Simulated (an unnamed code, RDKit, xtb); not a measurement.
**C2H4N2: which of the isomers drawn lies lowest?**

A sample of isomers of C2H4N2 is drawn. Aim: find which of them has the lowest free energy at 298.15 K, then its properties. The sample is small against all isomers, and the most stable one of this formula need not be in it.

Plan: many cheap relaxations first (GFN2-xTB), then density-functional screening, relaxation at B3LYP-D3(BJ)/def2-SVP, vibrations and a final energy. The numbers are computed, not measured.

## 1. Drawing up candidates

Isomers were taken from a list of plausible structures; this is a sample, not all of them. That gives 4 candidates.

| label | SMILES | spin |
| --- | --- | --- |
| c041 | C1=NNC1 | singlet |
| c099 | N=CC=N | singlet |
| c499 | C=NN=C | singlet |
| c690 | C=NC=N | singlet |

Candidates are built by distance geometry, with a force field where one applies, in up to four conformers (letters a to d).

## 2. Cheap relaxation of all starts

All 5 starts are relaxed the same way. One of them, c041a (taken from a list of plausible isomers, embedded by distance geometry and MMFF94), in full:

File start.xyz:

```xyz
8
c041a
C      0.599292    -1.644684    -1.874812
C      0.719919    -0.322962    -1.106696
N      0.644138    -2.337521    -0.810272
N      0.611785    -1.227811     0.017327
H      0.533106    -1.821084    -2.923601
H      1.332295    -1.284066     0.777457
H     -0.109763     0.339630    -1.203130
H      1.672618     0.184285    -1.202610
```

On the command line:

```bash
$ xtb start.xyz --gfn 2 --opt
```

The program printed, cut to the lines that bear on the results:

```text
* xtb version 6.7.1
[...]
          :  # basis functions                  20          :
[...]
          :  # electrons                        22          :
[...]
          :  Hamiltonian                  GFN2-xTB          :
[...]
          :  net charge                          0          :
          :  unpaired electrons                  0          :
[...]
   *** convergence criteria satisfied after 10 iterations ***
[...]
   *** GEOMETRY OPTIMIZATION CONVERGED AFTER 7 ITERATIONS ***
[...]
   *** convergence criteria satisfied after 3 iterations ***
[...]
         ::                     SUMMARY                     ::
         :::::::::::::::::::::::::::::::::::::::::::::::::::::
         :: total energy             -12.070507051607 Eh    ::
         :: gradient norm              0.000219145027 Eh/a0 ::
         :: HOMO-LUMO gap              3.868111111298 eV    ::
         ::.................................................::
         :: SCC energy               -12.211764633036 Eh    ::
         :: -> isotropic ES            0.009725728861 Eh    ::
         :: -> anisotropic ES          0.002330465656 Eh    ::
         :: -> anisotropic XC          0.017131209309 Eh    ::
         :: -> dispersion             -0.003296869983 Eh    ::
         :: repulsion energy           0.141257581429 Eh    ::
         :: add. restraining           0.000000000000 Eh    ::
         :: total charge               0.000000000000 e     ::
         :::::::::::::::::::::::::::::::::::::::::::::::::::::
[...]
        11        2.0000           -0.3834558             -10.4344 (HOMO)
        12                         -0.2413053              -6.5663 (LUMO)
[...]
     #   Z          covCN         q      C6AA      α(0)
     1   6 C        3.247     0.039    26.149     8.282
     2   6 C        4.015     0.008    20.368     6.411
     3   7 N        2.171    -0.174    25.269     7.459
     4   7 N        3.176    -0.150    24.241     7.313
     5   1 H        0.927     0.034     2.534     2.489
     6   1 H        0.860     0.142     1.460     1.893
     7   1 H        0.925     0.055     2.254     2.348
     8   1 H        0.925     0.046     2.366     2.405
[...]
     #   Z sym  total        # sym  WBO       # sym  WBO       # sym  WBO
 ---------------------------------------------------------------------------
     1   6 C    3.971 --     3 N    1.789     2 C    1.036     5 H    0.967
                             4 N    0.140
     2   6 C    3.978 --     1 C    1.036     4 N    1.003     7 H    0.958
                             8 H    0.955
     3   7 N    2.980 --     1 C    1.789     4 N    1.103
     4   7 N    3.212 --     3 N    1.103     2 C    1.003     6 H    0.949
                             1 C    0.140
     5   1 H    0.999 --     1 C    0.967
     6   1 H    0.980 --     4 N    0.949
     7   1 H    0.997 --     2 C    0.958
     8   1 H    0.998 --     2 C    0.955
 ---------------------------------------------------------------------------
[...]
molecular dipole:
                 x           y           z       tot (Debye)
 q only:        0.185       0.607      -0.098
   full:        0.464       1.011      -0.231       2.888
molecular quadrupole (traceless):
[...]
          | TOTAL ENERGY              -12.070507051607 Eh   |
          | GRADIENT NORM               0.000219145027 Eh/α |
          | HOMO-LUMO GAP               3.868111111298 eV   |
           -------------------------------------------------
[...]
```

## 3. Distinct minima at GFN2-xTB

5 of the 5 relaxations converged. 5 distinct structures remain:

| label | start | SMILES after | spin | energy (kcal/mol) |
| --- | --- | --- | --- | --- |
| c690a | drawn | C=NC=N | singlet | 0.0 |
| c499a | drawn | C=NN=C | singlet | 2.7 |
| c099b | drawn | N=CC=N | singlet | 7.2 |
| c099a | drawn | N=CC=N | singlet | 7.3 |
| c041a | drawn | C1=NNC1 | singlet | 14.2 |

## 4. Second filter: single points

A choice of the minima (the low ones first, few conformers of a pattern, up to a cap) and the lowest that fell apart get a single point at r2SCAN-D4/def2-SVP on the tight-binding geometry, and one at HF/STO-3G for comparison. The lowest singlets are also tried as triplets at the same geometry (label ending in t). The first, c690a:

File input.yaml:

```yaml
crystal:
  periodic: [false, false, false]
  atoms:
    - {symbol: C, position_ang: [0.426634, -0.585006, -0.568709]}
    - {symbol: C, position_ang: [0.337850, -0.164372, 1.681326]}
    - {symbol: "N", position_ang: [1.042294, -0.498532, 0.523916]}
    - {symbol: "N", position_ang: [0.853378, -0.071368, 2.818002]}
    - {symbol: H, position_ang: [0.982703, -0.844036, -1.458359]}
    - {symbol: H, position_ang: [-0.650444, -0.413229, -0.681402]}
    - {symbol: H, position_ang: [-0.735127, 0.033078, 1.584463]}
    - {symbol: H, position_ang: [1.853847, -0.262826, 2.832384]}
basis:
  gaussian: {orbitals: def2-SVP}
hamiltonian: {xc: {name: r2SCAN}, dispersion: d4}
scf: {lower_state_search: "off"}
```

On the command line:

```bash
$ dft run input.yaml --threads 2 --pin off --max-ram 4350MiB --events-out events.jsonl --progress --plain --runs-dir runs
```

The program printed, cut to the lines that bear on the results:

```text
Warning: RAYON_NUM_THREADS=2 ignored (pool sized by the plan → 2); use --threads N
Functional definition: r2SCAN
  name "r2SCAN"
[...]
892 factors; their error is unknown
[...]
mean field -5110.78935984 eV, -187.8180447566 hartree, gradient 1.2e-6 eV, S^2 0.000000; 0 other end points of the search recorded, 0 dependent functions left out
reference -5110.78936750 eV, -187.8180450380 hartree; 15, 15 occupied and 61, 61 virtual orbitals, 892 factors
Total energy: -5110.81832098 eV, -187.8191090588 hartree
Checks for a lower state left out: stability, starts, cluster_reference, orbital_swaps, neighbouring_geometries, increment
```

Wall time 0.87 s (2 threads of Intel Xeon at 2.70GHz, shared host).

Relative energies in kcal/mol, each column from its lowest structure that stays in one piece:

| label | SMILES | spin | GFN2-xTB | HF/STO-3G | r2SCAN-D4/def2-SVP |
| --- | --- | --- | --- | --- | --- |
| c099b | N=CC=N | singlet | 7.2 | 2.2 | 0.0 |
| c099a | N=CC=N | singlet | 7.3 | 0.0 | 0.2 |
| c690a | C=NC=N | singlet | 0.0 | 0.2 | 0.5 |
| c499a | C=NN=C | singlet | 2.7 | 28.6 | 20.7 |
| c041a | C1=NNC1 | singlet | 14.2 | 1.5 | 29.1 |
| c099bt | N=CC=N | triplet | – | – | 69.4 |
| c690at | C=NC=N | triplet | – | – | 80.0 |

## 5. Third filter: density-functional geometries

3 candidates are relaxed at B3LYP-D3(BJ)/def2-SVP (chosen among the lowest in one piece, one conformer a pattern). The first, c099b:

File input.yaml:

```yaml
basis:
  gaussian:
    orbitals: def2-SVP
crystal:
  periodic: [false, false, false]
  atoms:
    - symbol: C
      position_ang: [-0.164618, -1.545947, 0.112681]
    - symbol: C
      position_ang: [0.656360, -0.413774, 0.570575]
    - symbol: "N"
      position_ang: [-1.417720, -1.628319, 0.157837]
    - symbol: "N"
      position_ang: [1.905590, -0.474476, 0.454515]
    - symbol: H
      position_ang: [-1.888135, -0.813844, 0.557298]
    - symbol: H
      position_ang: [0.385238, -2.381281, -0.306175]
    - symbol: H
      position_ang: [0.091547, 0.432282, 0.994748]
    - symbol: H
      position_ang: [2.429641, 0.335130, 0.779391]
magnetization:
  spin_polarized: false
hamiltonian:
  xc: {name: B3LYP}
  dispersion: d3bj
scf:
  lower_state_search: "off"
relax:
  f_tol: 0.003
```

On the command line:

```bash
$ dft run input.yaml --threads 2 --pin off --max-ram 4350MiB --events-out events.jsonl --progress --plain --runs-dir runs
```

The program printed, cut to the lines that bear on the results:

```text
Warning: RAYON_NUM_THREADS=2 ignored (pool sized by the plan → 2); use --threads N
[...]
Functional definition: B3LYP
  name "B3LYP"
[...]
872 factors; integrals over basis functions are off by at most 4.0e-4 eV
[...]
mean field -5113.94027859 eV, -187.9338388849 hartree, gradient 4.0e-6 eV, S^2 0.000000; 0 other end points of the search recorded, 0 dependent functions left out
[...]
reference -5113.94048305 eV, -187.9338463987 hartree; 15, 15 occupied and 61, 61 virtual orbitals, 872 factors
relax step   1: F+E_penalty+E_count = -5114.16488229 eV  Δ(F+E_penalty+E_count) = +0.000e0 eV  max|allowed force component| = 1.249e0 eV/Å  Δτ_max = 0.0000 Å  (14 SCF iters, accepted)
[...]
relax step   7: F+E_penalty+E_count = -5114.23115686 eV  Δ(F+E_penalty+E_count) = -1.925e-5 eV  max|allowed force component| = 5.651e-3 eV/Å  Δτ_max = 0.0031 Å  (14 SCF iters, accepted)
[...]
Total energy: -5114.23136502 eV, -187.9445361139 hartree
Atom 0 at    -0.175003    -1.569784     0.100457 Å, force     0.001849    -0.000243     0.000173 eV/Å
Atom 1 at     0.662753    -0.434805     0.557414 Å, force    -0.002972     0.000867     0.000898 eV/Å
Atom 2 at    -1.444979    -1.626047     0.162281 Å, force    -0.001525    -0.000519    -0.000106 eV/Å
Atom 3 at     1.929352    -0.480597     0.449299 Å, force     0.002886     0.000605    -0.000261 eV/Å
Atom 4 at    -1.820178    -0.761273     0.580146 Å, force     0.000132     0.000029    -0.000049 eV/Å
Atom 5 at     0.387145    -2.418083    -0.322736 Å, force    -0.000684     0.000822     0.000149 eV/Å
Atom 6 at     0.099016     0.421488     0.984692 Å, force     0.000202    -0.000907    -0.000753 eV/Å
Atom 7 at     2.359796     0.378874     0.809319 Å, force     0.000114    -0.000654    -0.000052 eV/Å
Dipole moment:     0.067711     0.536535     0.238666 e Å
Checks for a lower state left out: stability, starts, cluster_reference, orbital_swaps, neighbouring_geometries, increment
```

It took 8.1 s on 2 threads of Intel Xeon at 2.70GHz, shared host.

Energy change by step (eV): 0.0000, -0.0473, -0.0634, -0.0637, -0.0626, -0.0663, -0.0663, -0.0663.

After the run. Bond lengths: C1–C2 1.483 Å, C1–N3 1.273 Å, C2–N4 1.272 Å, N3–H5 1.031 Å, C1–H6 1.102 Å, C2–H7 1.111 Å, N4–H8 1.026 Å. Angles: C1–C2–N4 120.6°, C2–C1–N3 125.6°, C1–C2–H7 115.0°, N4–C2–H7 124.5°, C2–C1–H6 114.8°, N3–C1–H6 119.6°, C1–N3–H5 110.2°, C2–N4–H8 111.0°.

[end of part 1 of 2]
